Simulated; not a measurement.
## Molecular dynamics of C2H6O + H2

The input (input.yaml):

```yaml
crystal:
  periodic: [false, false, false]
  atoms:
    - { symbol: H, position_ang: [0.662962, -0.755357, -3.669782] }
    - { symbol: H, position_ang: [0.544971, -1.052769, -2.961052] }
    - { symbol: C, position_ang: [-0.219959, 0.32776, 1.605761] }
    - { symbol: C, position_ang: [0.486264, -0.02603, 0.254056] }
    - { symbol: O, position_ang: [-0.253246, -0.961263, -0.656647] }
    - { symbol: H, position_ang: [0.398441, 1.095497, 2.101028] }
    - { symbol: H, position_ang: [-0.465225, -0.424726, 2.358137] }
    - { symbol: H, position_ang: [-1.208237, 0.715828, 1.499816] }
    - { symbol: H, position_ang: [1.467347, -0.49497, 0.505486] }
    - { symbol: H, position_ang: [0.672273, 0.890463, -0.300546] }
    - { symbol: H, position_ang: [-0.934208, -0.373831, -1.069297] }
basis:
  gaussian: { orbitals: "6-31G" }
hamiltonian:
  xc: blyp
md:
  timestep: 2.5
  n_steps: 40
  ensemble: nvt_nose_hoover
  temperature: 700.0
  initial_velocities: maxwell_boltzmann
  seed: 686592
  nose_hoover: { tau: 20.0, chain_length: 1 }
scf:
  lower_state_search: "off"
```

Launched with:

```bash
$ dft run input.yaml --threads 1 --pin off --max-ram 2048MiB --backend cpu --events-out ev --progress --plain --runs-dir out
```

It goes on from the last frame of an earlier run, with new velocities.

Output, in part (step lines, the closing report, with atoms numbered from 0):

```
md step     0: t =     0.00 fs  T =   700.0 K  F+E_penalty+E_count = -4247.06888485 eV  E_kin = 0.814338 eV  conserved = -4246.25454685 eV  (13 SCF iters)
md step     1: t =     2.50 fs  T =   524.1 K  F+E_penalty+E_count = -4246.69046025 eV  E_kin = 0.609673 eV  conserved = -4246.08138708 eV  (17 SCF iters)
md step     2: t =     5.00 fs  T =   622.4 K  F+E_penalty+E_count = -4246.58807646 eV  E_kin = 0.724027 eV  conserved = -4245.86960287 eV  (18 SCF iters)
md step     3: t =     7.50 fs  T =   573.1 K  F+E_penalty+E_count = -4245.63117981 eV  E_kin = 0.666682 eV  conserved = -4244.97808713 eV  (17 SCF iters)
md step     4: t =    10.00 fs  T =   811.8 K  F+E_penalty+E_count = -4245.96004330 eV  E_kin = 0.944418 eV  conserved = -4245.04184548 eV  (18 SCF iters)
md step     5: t =    12.50 fs  T =  5688.7 K  F+E_penalty+E_count = -4243.85683459 eV  E_kin = 6.617858 eV  conserved = -4237.12103447 eV  (23 SCF iters)
md step     6: t =    15.00 fs  T = 23535.9 K  F+E_penalty+E_count = -4240.68582624 eV  E_kin = 27.380271 eV  conserved = -4204.53044794 eV  (32 SCF iters)
md step     7: t =    17.50 fs  T =  6686.1 K  F+E_penalty+E_count = -4239.65775149 eV  E_kin = 7.778185 eV  conserved = -4204.82782396 eV  (26 SCF iters)
md step     8: t =    20.00 fs  T =  1283.4 K  F+E_penalty+E_count = -4238.98976404 eV  E_kin = 1.492976 eV  conserved = -4204.72371274 eV  (27 SCF iters)
md step     9: t =    22.50 fs  T =   443.3 K  F+E_penalty+E_count = -4239.51119461 eV  E_kin = 0.515699 eV  conserved = -4204.83119209 eV  (21 SCF iters)
md step    10: t =    25.00 fs  T =   268.6 K  F+E_penalty+E_count = -4239.97056780 eV  E_kin = 0.312510 eV  conserved = -4204.86337721 eV  (20 SCF iters)
md step    11: t =    27.50 fs  T =   170.9 K  F+E_penalty+E_count = -4240.26623625 eV  E_kin = 0.198786 eV  conserved = -4204.88552032 eV  (20 SCF iters)
md step    12: t =    30.00 fs  T =    96.4 K  F+E_penalty+E_count = -4240.41042922 eV  E_kin = 0.112191 eV  conserved = -4204.88978897 eV  (22 SCF iters)
md step    13: t =    32.50 fs  T =    59.3 K  F+E_penalty+E_count = -4240.50329573 eV  E_kin = 0.068962 eV  conserved = -4204.89453924 eV  (22 SCF iters)
md step    14: t =    35.00 fs  T =    37.9 K  F+E_penalty+E_count = -4240.56109699 eV  E_kin = 0.044061 eV  conserved = -4204.89649878 eV  (23 SCF iters)
md step    15: t =    37.50 fs  T =    25.8 K  F+E_penalty+E_count = -4240.60017237 eV  E_kin = 0.030020 eV  conserved = -4204.89731444 eV  (23 SCF iters)
md step    16: t =    40.00 fs  T =    19.7 K  F+E_penalty+E_count = -4240.63085266 eV  E_kin = 0.022875 eV  conserved = -4204.89798775 eV  (23 SCF iters)
md step    17: t =    42.50 fs  T =    16.3 K  F+E_penalty+E_count = -4240.65616198 eV  E_kin = 0.018993 eV  conserved = -4204.89808943 eV  (23 SCF iters)
md step    18: t =    45.00 fs  T =    15.2 K  F+E_penalty+E_count = -4240.68016840 eV  E_kin = 0.017638 eV  conserved = -4204.89820588 eV  (24 SCF iters)
md step    19: t =    47.50 fs  T =    15.1 K  F+E_penalty+E_count = -4240.70387322 eV  E_kin = 0.017513 eV  conserved = -4204.89820378 eV  (24 SCF iters)
md step    20: t =    50.00 fs  T =    15.7 K  F+E_penalty+E_count = -4240.72832949 eV  E_kin = 0.018272 eV  conserved = -4204.89812125 eV  (24 SCF iters)
md step    21: t =    52.50 fs  T =    17.0 K  F+E_penalty+E_count = -4240.75450457 eV  E_kin = 0.019832 eV  conserved = -4204.89797570 eV  (24 SCF iters)
md step    22: t =    55.00 fs  T =    19.1 K  F+E_penalty+E_count = -4240.78335396 eV  E_kin = 0.022245 eV  conserved = -4204.89772081 eV  (24 SCF iters)
md step    23: t =    57.50 fs  T =    22.2 K  F+E_penalty+E_count = -4240.81628055 eV  E_kin = 0.025816 eV  conserved = -4204.89733095 eV  (24 SCF iters)
md step    24: t =    60.00 fs  T =    26.7 K  F+E_penalty+E_count = -4240.85521608 eV  E_kin = 0.031043 eV  conserved = -4204.89672649 eV  (23 SCF iters)
md step    25: t =    62.50 fs  T =    33.4 K  F+E_penalty+E_count = -4240.90315369 eV  E_kin = 0.038830 eV  conserved = -4204.89576729 eV  (23 SCF iters)
md step    26: t =    65.00 fs  T =    43.7 K  F+E_penalty+E_count = -4240.96507576 eV  E_kin = 0.050858 eV  conserved = -4204.89421047 eV  (23 SCF iters)
md step    27: t =    67.50 fs  T =    60.1 K  F+E_penalty+E_count = -4241.04941511 eV  E_kin = 0.069937 eV  conserved = -4204.89191320 eV  (22 SCF iters)
md step    28: t =    70.00 fs  T =    83.4 K  F+E_penalty+E_count = -4241.16664967 eV  E_kin = 0.096996 eV  conserved = -4204.89149462 eV  (21 SCF iters)
md step    29: t =    72.50 fs  T =    91.4 K  F+E_penalty+E_count = -4241.29593280 eV  E_kin = 0.106309 eV  conserved = -4204.90727231 eV  (22 SCF iters)
md step    30: t =    75.00 fs  T =    67.5 K  F+E_penalty+E_count = -4241.34390815 eV  E_kin = 0.078512 eV  conserved = -4204.89523320 eV  (22 SCF iters)
md step    31: t =    77.50 fs  T =    85.3 K  F+E_penalty+E_count = -4241.47653501 eV  E_kin = 0.099272 eV  conserved = -4204.92022940 eV  (23 SCF iters)
md step    32: t =    80.00 fs  T =    77.9 K  F+E_penalty+E_count = -4241.54807074 eV  E_kin = 0.090601 eV  conserved = -4204.91369750 eV  (23 SCF iters)
md step    33: t =    82.50 fs  T =    78.7 K  F+E_penalty+E_count = -4241.64197909 eV  E_kin = 0.091570 eV  conserved = -4204.92526752 eV  (21 SCF iters)
md step    34: t =    85.00 fs  T =    72.4 K  F+E_penalty+E_count = -4241.70465346 eV  E_kin = 0.084218 eV  conserved = -4204.92014401 eV  (22 SCF iters)
md step    35: t =    87.50 fs  T =    67.1 K  F+E_penalty+E_count = -4241.76355068 eV  E_kin = 0.078080 eV  conserved = -4204.91816129 eV  (23 SCF iters)
md step    36: t =    90.00 fs  T =    62.7 K  F+E_penalty+E_count = -4241.82755339 eV  E_kin = 0.072929 eV  conserved = -4204.92717777 eV  (22 SCF iters)
md step    37: t =    92.50 fs  T =    56.1 K  F+E_penalty+E_count = -4241.87075317 eV  E_kin = 0.065232 eV  conserved = -4204.92533597 eV  (22 SCF iters)
md step    38: t =    95.00 fs  T =    49.7 K  F+E_penalty+E_count = -4241.90449693 eV  E_kin = 0.057842 eV  conserved = -4204.92136984 eV  (23 SCF iters)
md step    39: t =    97.50 fs  T =    44.2 K  F+E_penalty+E_count = -4241.93992571 eV  E_kin = 0.051406 eV  conserved = -4204.92484146 eV  (21 SCF iters)
md step    40: t =   100.00 fs  T =    39.2 K  F+E_penalty+E_count = -4241.96954114 eV  E_kin = 0.045625 eV  conserved = -4204.92760976 eV  (23 SCF iters)
Total energy: -4241.96992482 eV, -155.8895194267 hartree
Atom 0 at    -0.088976    -1.580359    -6.998232 Å, force    -0.003807     0.002954     0.007321 eV/Å
Atom 1 at     1.853133     1.558612    -1.287372 Å, force    -0.136233    -0.040143     0.142209 eV/Å
Atom 2 at    -0.261715     0.394850     1.538990 Å, force    -0.032484     0.069794     0.014702 eV/Å
Atom 3 at     0.442968    -0.249709     0.391139 Å, force    -0.064181    -0.470101     0.291725 eV/Å
Atom 4 at    -0.252200    -0.969308    -0.570397 Å, force     0.005147     0.125909    -0.174715 eV/Å
Atom 5 at     0.442956     0.998681     2.131922 Å, force    -0.003352     0.017672    -0.013973 eV/Å
Atom 6 at    -0.693954    -0.373963     2.221406 Å, force    -0.023915     0.047416     0.025508 eV/Å
Atom 7 at    -1.096786     1.051134     1.226838 Å, force     0.009559     0.001747    -0.036958 eV/Å
Atom 8 at     1.453278    -0.645599     0.498676 Å, force     0.006750     0.010206    -0.018685 eV/Å
Atom 9 at     1.417492     1.175286    -0.782453 Å, force     0.275315     0.296316    -0.314021 eV/Å
Atom 10 at    -1.151967    -0.590098    -0.753766 Å, force    -0.032799    -0.061769     0.076888 eV/Å
Dipole moment:    -0.271080     0.430907     1.761288 e Å
```

The run went to its last step. The conserved energy changed by up to 3800 meV per atom, so the integration failed: the time step of 2.5 fs is too long for the fastest motions that this run met, and the later frames carry no physical meaning.

Parted: H1–H2 0.78 → 6.80 Å, C4–H10 1.09 → 2.09 Å. Joined: H2–H10 3.30 → 0.77 Å. It ends as C2H5O + H + H2. Pairs count as bonded within 1.25 times the sum of covalent radii (0.12 Å more for H–H).

Last frame:

```xyz
11
Properties=species:S:1:pos:R:3
H -0.089 -1.580 -6.998
H 1.853 1.559 -1.287
C -0.262 0.395 1.539
C 0.443 -0.250 0.391
O -0.252 -0.969 -0.570
H 0.443 0.999 2.132
H -0.694 -0.374 2.221
H -1.097 1.051 1.227
H 1.453 -0.646 0.499
H 1.417 1.175 -0.782
H -1.152 -0.590 -0.754
```

The run took 48 s on 1 thread of Arm Neoverse V1, on a shared host, peak memory 0.08 GiB.
